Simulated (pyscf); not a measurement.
H₃Si–AlH–AsH₂ (SMILES [SiH3][AlH][AsH2]) -> HAl=AsH (SMILES [AlH]=[AsH]) + SiH₄ (SMILES [SiH4]), an elimination (singlet surface; As–H, Al–Si broken, H–Si formed). Structures and frequencies: ωB97X-D3(BJ)/def2-SVP in PySCF. MP2 and CC: frozen core, UHF for open shells. ΔMP2 is the change of the MP2 total energy from the triple- to the quadruple-zeta basis. Energies in eV from the reactant's lowest minimum found.

Small-basis levels: PySCF, no dispersion term, spherical d functions. AM1 to PM7: differences of heats of formation from MOPAC, which are fitted to 298 K values and so differ in kind from electronic energies by zero-point and thermal terms. GFN2-xTB: tblite. Cost: rough CPU time at the saddle relative to B3LYP/6-31G*+LANL2DZ, from one job on a shared machine.

```
level                             barrier  reaction energy        cost
--------------------------------  -------  ---------------  ----------
HF/6-31G*+LANL2DZ                    2.83            +1.17        0.09
SVWN5/6-31G*+LANL2DZ                 1.42            +1.39         0.9
B3LYP/STO-3G                         3.69            +2.94         0.8
B3LYP/6-31G*+LANL2DZ                 1.95            +1.13           1
M06-2X/6-31G*+LANL2DZ                1.94            +1.18           2
B3LYP/def2-SVP                       1.96            +1.15           2
GFN2-xTB                             1.83            +0.70           –
AM1                                  2.15            +1.68           –
PM6                                  4.78            +4.80           –
CCSD(T)/def2-TZVPP + ΔMP2(QZVPP)     1.94            +1.21           –
```

Against the last row the barrier runs from -0.52 (SVWN5/6-31G*+LANL2DZ) to +2.84 eV (PM6). At PM6 this geometry lies under one side, so the entry may be no barrier of that level: it is a single point on another level's saddle. CCSD(T)/def2-TZVPP + ΔMP2(QZVPP) has limits of its own. On the product side the descent ends in a complex (not fully relaxed), 0.26 eV under the separated species and 0.98 eV under the saddle at ωB97X-D3(BJ)/def2-TZVP. At the saddle there is also a short Al–H contact that neither side keeps. At ωB97X-D3(BJ)/def2-TZVP the barrier from the zero used here is 2.20 eV. HAl=AsH lies 0.30 eV over its isomer Al–AsH₂ [singlet] (electronic energy, ωB97M-D3(BJ)/def2-TZVP). One saddle was located; it need not be the lowest between these sides. The CCSD(T) − MP2 part came from the unnamed code, without density fitting, on the same reference. The frozen core leaves the outer d or s,p core shells of the metals and heavy elements correlated in the MP2 and CC values, and def2-TZVPP describes them poorly, which can shift differences by a few kcal/mol. In the def2 sets elements up to Kr have no core potential.
